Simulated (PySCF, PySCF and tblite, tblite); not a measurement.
# C4H7NS: a path driven as rotation about a bond, and NMR exchange, part 2 of 2

PySCF and tblite. Atoms count from 0.

### Step 8. Shieldings, saddle of leg 1: PBE0/pcSseg-1

Job settings and geometry (Å):

```
{"job": {"kind": "nmr", "xc": "PBE0", "basis": "pcSseg-1", "pop": false}, "charge": 0, "multiplicity": 1}
C     -2.498657     0.368637    -0.367722
C     -1.363893     0.205140     0.312637
C     -0.181756    -0.428957    -0.223164
S     -0.095338    -1.021828    -1.750599
N      0.907982    -0.487589     0.679904
C      2.097276     0.208024     0.201410
H     -2.589143     0.020261    -1.383961
H     -3.357345     0.849971     0.066176
H     -1.263890     0.551108     1.332408
H      1.149083    -1.461155     0.854142
H      1.854564     1.265165     0.094148
H      2.459755    -0.168424    -0.763012
H      2.881362     0.099648     0.947633
```

The log of the run:

```text
coarse grid: 11376 points
cycle   1  E = -609.0046329481  dE =  7.389e-01  |g| = 4.039e-01  |ddm| = 3.351e+00
cycle   2  E = -608.9460994809  dE =  5.853e-02  |g| = 6.406e-01  |ddm| = 1.054e+00
cycle   3  E = -609.0454131471  dE = -9.931e-02  |g| = 1.507e-01  |ddm| = 7.775e-01
cycle   4  E = -609.0510690142  dE = -5.656e-03  |g| = 4.620e-02  |ddm| = 2.151e-01
cycle   5  E = -609.0516155364  dE = -5.465e-04  |g| = 1.198e-02  |ddm| = 6.216e-02
cycle   6  E = -609.0516461433  dE = -3.061e-05  |g| = 3.206e-03  |ddm| = 1.402e-02
cycle   7  E = -609.0516481904  dE = -2.047e-06  |g| = 1.645e-03  |ddm| = 4.644e-03
final grid: 105176 points
cycle   8  E = -609.0875132518  dE = -5.068e-06  |g| = 1.174e-02  |ddm| = 2.773e-02
cycle   9  E = -609.0874088910  dE =  1.044e-04  |g| = 2.196e-02  |ddm| = 3.683e-02
cycle  10  E = -609.0875501083  dE = -1.412e-04  |g| = 2.732e-03  |ddm| = 2.787e-02
cycle  11  E = -609.0875519833  dE = -1.875e-06  |g| = 4.631e-04  |ddm| = 2.768e-03
cycle  12  E = -609.0875520403  dE = -5.698e-08  |g| = 1.699e-04  |ddm| = 5.860e-04
cycle  13  E = -609.0875520474  dE = -7.157e-09  |g| = 3.701e-05  |ddm| = 1.828e-04
cycle  14  E = -609.0875520478  dE = -4.117e-10  |g| = 1.163e-05  |ddm| = 6.520e-05
converged SCF energy = -609.0875520478

GIAO shielding tensors (ppm)
atom      isotropic    diamagn.    paramagn.     s11        s22        s33       span
  0 C       39.543     254.198    -214.655    -69.521     19.075    169.076    238.596
  1 C       37.175     251.532    -214.357    -68.321     47.423    132.422    200.743
  2 C      -75.100     256.078    -331.178   -269.831    -57.140    101.669    371.500
  3 S     -401.009    1057.975   -1458.984  -1460.919   -531.385    789.277   2250.196
  4 N      163.225     322.084    -158.859     87.698    175.450    226.526    138.827
  5 C      143.338     244.865    -101.527    108.556    139.640    181.818     73.262
  6 H       24.153      31.221      -7.068     21.532     22.502     28.424      6.892
  7 H       25.502      28.245      -2.743     24.121     25.137     27.247      3.126
  8 H       24.661      31.454      -6.793     21.460     23.395     29.126      7.666
  9 H       30.199      33.031      -2.831     24.264     28.055     38.278     14.013
 10 H       29.400      29.712      -0.312     24.914     28.203     35.081     10.168
 11 H       28.469      29.201      -0.732     23.964     28.007     33.437      9.473
 12 H       28.819      28.269       0.550     25.266     26.856     34.335      9.069
```

Wall time 11 s (1 thread of Intel Xeon 6975P-C, shared host); peak memory 0.73 GiB.

This run: HOMO -6.42 eV, LUMO -2.79 eV; dipole 1.56 D.

### Step 9. Shieldings, end: PBE0/pcSseg-1

Job settings and geometry (Å):

```
{"job": {"kind": "nmr", "xc": "PBE0", "basis": "pcSseg-1", "pop": false}, "charge": 0, "multiplicity": 1}
C     -2.360377     0.405638    -0.156731
C     -1.050905     0.357948     0.065018
C     -0.198920    -0.700939    -0.451985
S     -0.794709    -1.974625    -1.323556
N      1.124279    -0.657494    -0.216491
C      1.855734     0.356281     0.502018
H     -2.845813    -0.356764    -0.743282
H     -2.975572     1.196012     0.235813
H     -0.568651     1.125758     0.653598
H      1.645823    -1.429838    -0.605221
H      1.733960     1.336569     0.033778
H      2.911504     0.097930     0.490824
H      1.526067     0.419000     1.542595
```

The log of the run:

```text
coarse grid: 11376 points
cycle   1  E = -609.0209793744  dE =  8.152e-01  |g| = 4.188e-01  |ddm| = 3.340e+00
cycle   2  E = -608.8986281827  dE =  1.224e-01  |g| = 7.932e-01  |ddm| = 1.657e+00
cycle   3  E = -609.0764076697  dE = -1.778e-01  |g| = 1.427e-01  |ddm| = 1.132e+00
cycle   4  E = -609.0813387782  dE = -4.931e-03  |g| = 3.633e-02  |ddm| = 1.810e-01
cycle   5  E = -609.0816601084  dE = -3.213e-04  |g| = 9.907e-03  |ddm| = 5.109e-02
cycle   6  E = -609.0816808970  dE = -2.079e-05  |g| = 4.004e-03  |ddm| = 9.959e-03
cycle   7  E = -609.0816848091  dE = -3.912e-06  |g| = 9.740e-04  |ddm| = 4.613e-03
final grid: 105176 points
cycle   8  E = -609.1178842340  dE = -1.913e-05  |g| = 1.054e-02  |ddm| = 3.278e-02
cycle   9  E = -609.1178159189  dE =  6.832e-05  |g| = 1.869e-02  |ddm| = 3.266e-02
cycle  10  E = -609.1179126792  dE = -9.676e-05  |g| = 2.597e-03  |ddm| = 2.448e-02
cycle  11  E = -609.1179143708  dE = -1.692e-06  |g| = 4.037e-04  |ddm| = 2.646e-03
cycle  12  E = -609.1179144111  dE = -4.034e-08  |g| = 1.775e-04  |ddm| = 5.923e-04
cycle  13  E = -609.1179144183  dE = -7.191e-09  |g| = 5.005e-05  |ddm| = 1.595e-04
cycle  14  E = -609.1179144190  dE = -7.128e-10  |g| = 1.736e-05  |ddm| = 8.862e-05
converged SCF energy = -609.1179144190

GIAO shielding tensors (ppm)
atom      isotropic    diamagn.    paramagn.     s11        s22        s33       span
  0 C       42.006     252.399    -210.393    -66.939     23.594    169.363    236.302
  1 C       57.406     256.592    -199.186    -57.364     65.443    164.139    221.503
  2 C      -15.808     253.354    -269.162   -156.959     -9.709    119.244    276.203
  3 S      215.259    1057.508    -842.249    -86.053     99.051    632.780    718.833
  4 N      122.061     326.054    -203.993     13.470    136.924    215.788    202.318
  5 C      155.914     245.937     -90.023    133.422    149.923    184.398     50.976
  6 H       24.283      30.626      -6.343     21.669     21.972     29.207      7.538
  7 H       25.561      28.849      -3.287     23.721     25.119     27.845      4.125
  8 H       25.269      33.619      -8.350     22.828     22.968     30.012      7.184
  9 H       24.877      33.732      -8.856     17.774     26.111     30.745     12.971
 10 H       28.503      29.648      -1.145     24.549     26.627     34.332      9.783
 11 H       28.873      27.961       0.912     24.470     27.364     34.784     10.314
 12 H       28.483      29.599      -1.116     24.500     26.564     34.385      9.885
```

It took 13 s on 1 thread of Intel Xeon 6975P-C, shared host; peak memory 0.73 GiB.

Key values: HOMO -5.96 eV, LUMO -1.83 eV; dipole 4.69 D.

### Step 10. Single-point energy: PBE0/pcSseg-1

Job settings and geometry (Å):

```
{"job": {"kind": "sp", "xc": "PBE0", "basis": "pcSseg-1", "pop": false}, "charge": 0, "multiplicity": 1}
C     -2.542473     0.353084    -0.402598
C     -1.412909     0.283717     0.300114
C     -0.205124    -0.369953    -0.166473
S     -0.053948    -0.986027    -1.670447
N      0.901651    -0.479955     0.709693
C      0.648384    -1.273080     1.901710
H     -2.611354    -0.104573    -1.375630
H     -3.414960     0.861279    -0.030437
H     -1.351955     0.741761     1.280859
H      1.252307     0.440924     0.959458
H      0.356397    -2.274221     1.585890
H     -0.137351    -0.871277     2.556647
H      1.575873    -1.342814     2.466677
```

The log of the run:

```text
coarse grid: 11376 points
cycle   1  E = -608.9912143025  dE =  7.571e-01  |g| = 4.298e-01  |ddm| = 3.356e+00
cycle   2  E = -608.9216134301  dE =  6.960e-02  |g| = 6.878e-01  |ddm| = 1.198e+00
cycle   3  E = -609.0377848411  dE = -1.162e-01  |g| = 1.582e-01  |ddm| = 8.446e-01
cycle   4  E = -609.0441233695  dE = -6.339e-03  |g| = 4.422e-02  |ddm| = 2.250e-01
cycle   5  E = -609.0446088873  dE = -4.855e-04  |g| = 1.267e-02  |ddm| = 6.102e-02
cycle   6  E = -609.0446421730  dE = -3.329e-05  |g| = 3.244e-03  |ddm| = 1.434e-02
cycle   7  E = -609.0446443183  dE = -2.145e-06  |g| = 1.504e-03  |ddm| = 4.449e-03
final grid: 105176 points
cycle   8  E = -609.0810074098  dE = -9.638e-06  |g| = 1.178e-02  |ddm| = 3.152e-02
cycle   9  E = -609.0809094506  dE =  9.796e-05  |g| = 2.159e-02  |ddm| = 3.582e-02
cycle  10  E = -609.0810437127  dE = -1.343e-04  |g| = 2.881e-03  |ddm| = 2.713e-02
cycle  11  E = -609.0810458029  dE = -2.090e-06  |g| = 4.432e-04  |ddm| = 2.924e-03
cycle  12  E = -609.0810458525  dE = -4.961e-08  |g| = 1.808e-04  |ddm| = 5.838e-04
cycle  13  E = -609.0810458605  dE = -7.985e-09  |g| = 3.867e-05  |ddm| = 1.801e-04
cycle  14  E = -609.0810458609  dE = -3.943e-10  |g| = 1.184e-05  |ddm| = 6.015e-05
converged SCF energy = -609.0810458609
```

Run time: 7 s. Hardware: 1 thread of Intel Xeon 6975P-C, shared host; peak memory 0.57 GiB.

In short: HOMO -6.24 eV, LUMO -2.68 eV; dipole 3.58 D.

### Step 11. Kinetics and line shapes

Job settings and geometry (Å):

```
{"job": {"smiles": "C=CC(=S)NC", "charge": 0, "mult": 1, "motion": "rotation", "what": "amide", "atoms": [2, 4], "drives": [{"terms": [["t", [1, 2, 4, 5], 0.25], ["t", [1, 2, 4, 9], 0.25], ["t", [3, 2, 4, 5], 0.25], ["t", [3, 2, 4, 9], 0.25]], "by": 180, "n": 12}], "flip": [2, 4], "study": "path", "level": {"kind": "nmr", "xc": "PBE0", "basis": "pcSseg-1"}, "fields": [90, 700, 900], "first": 0, "seed": 267, "kind": "path"}, "charge": 0, "multiplicity": 1}
C     -2.604719     0.211795    -0.286137
C     -1.457832    -0.021931     0.340354
C     -0.151080     0.101553    -0.294141
S      0.015703     0.548890    -1.874722
N      0.906963    -0.170146     0.489798
C      2.280912    -0.108056     0.072957
H     -2.611694     0.509623    -1.321563
H     -3.554895     0.114630     0.208427
H     -1.450286    -0.322126     1.382517
H      0.733949    -0.438790     1.448117
H      2.305943     0.194650    -0.972922
H      2.757445    -1.085001     0.177321
H      2.829964     0.621224     0.672195
```

The log of the run:

```text
stationary points (kcal/mol above the start)
  n  kind          group   xTB      DFT    lowest mode
  0  minimum      Cs       0.00     0.00      53.7
  1  saddle       C1      17.02    21.62    -216.1
  2  saddle       C1      19.82    25.68    -217.0
  3  minimum      Cs       1.12     2.64      43.1

GFN2-xTB energies: T/K, barrier G, reaction G (kcal/mol), k forward, k back (1/s)
 150.00    16.97     1.28   1.16e-12   8.58e-11
 200.00    17.08     1.26   1.82e-06   4.38e-05
 250.00    17.20     1.24    0.00971      0.118
 298.15    17.32     1.22       2.53       19.8
 350.00    17.47     1.19        185   1.03e+03
 400.00    17.62     1.16   4.12e+03   1.78e+04
 500.00    17.93     1.10   3.28e+05   9.91e+05

PBE0/pcSseg-1 + D3(BJ) energies: T/K, barrier G, reaction G (kcal/mol), k forward, k back (1/s)
 150.00    21.57     2.80   2.36e-19   2.86e-15
 200.00    21.67     2.78   1.74e-11   1.92e-08
 250.00    21.79     2.76   9.32e-07   0.000242
 298.15    21.92     2.74    0.00107      0.109
 350.00    22.06     2.71      0.246       12.1
 400.00    22.21     2.68       12.3        360
 500.00    22.53     2.62   3.04e+03   4.24e+04
```

Barriers by level (kcal/mol; entropies in cal/(mol K)). Zero-point and thermal terms come from xTB in every row. ΔG‡ leaves symmetry out; the rate counts equivalent paths (a factor of 2) and all 2 saddles; effective ΔG‡, where given, is the barrier that would give that rate by Eyring's equation alone:

| level | ΔE‡ | with zero-point | ΔH‡ | ΔS‡ | ΔG‡ (298 K) | ΔE of reaction | k at 298 K (1/s) | effective ΔG‡ |
| --- | --- | --- | --- | --- | --- | --- | --- | --- |
| GFN2-xTB | 17.02 | 16.77 | 16.21 | -3.7 | 17.32 | 1.12 | 2.5 | 16.90 |
| PBE0/pcSseg-1 + D3(BJ) | 21.62 | 21.36 | 20.80 | -3.7 | 21.92 | 2.64 | 0.0011 | 21.50 |

Sites that the driver pairs across this motion, and where their lines would merge (no couplings; faster rotations, inversion at nitrogen or exchange between molecules can average them sooner):

| nucleus | sites: shielding (ppm) | proton frequency (MHz) | spread (Hz) | coalescence (K) | lines at 298 K |
| --- | --- | --- | --- | --- | --- |
| ¹³C | C1: 49.3; C1 (end): 57.4 | 900 | 1834 | not given | – |
| ¹H | H9: 26.03; H9 (end): 24.88 | 900 | 1036 | not given | – |
| ¹⁵N | N4: 110.7; N4 (end): 122.1 | 900 | 1035 | not given | – |
| ¹³C | C2: -12.8; C2 (end): -15.8 | 900 | 688 | not given | – |
| ¹H | H10, H11, H12: 27.90; H10, H11, H12 (end): 28.62 | 900 | 651 | not given | – |
| ¹³C | C0: 44.2; C0 (end): 42.0 | 900 | 497 | not given | – |
| ¹H | H8: 25.76; H8 (end): 25.27 | 900 | 438 | not given | – |
| ¹³C | C5: 154.8; C5 (end): 155.9 | 900 | 252 | not given | – |

A dash: the driver gave no coalescence for this row (it judged the minor form too scarce).

Rows that set an atom against itself at the end compare its shielding in the two forms.

### Step 12. What came out

This closing draws on all 2 parts.

| quantity | value |
| --- | --- |
| barrier (PBE0/pcSseg-1 + D3(BJ)) | ΔE‡ 21.6, ΔG‡(298 K) 21.9 kcal/mol |
| barrier (GFN2-xTB) | ΔE‡ 17.0 kcal/mol |
| rate at 298 K | 0.0011 s⁻¹ |
| end of the path | 2.6 kcal/mol from the start |

What this shows: The barrier is 21.6 kcal/mol at the DFT level (xTB: 17.0); with thermal terms and the count of paths the DFT value gives a rate of 0.0011 s⁻¹ at 298 K. An error of 1.4 kcal/mol changes that rate tenfold.
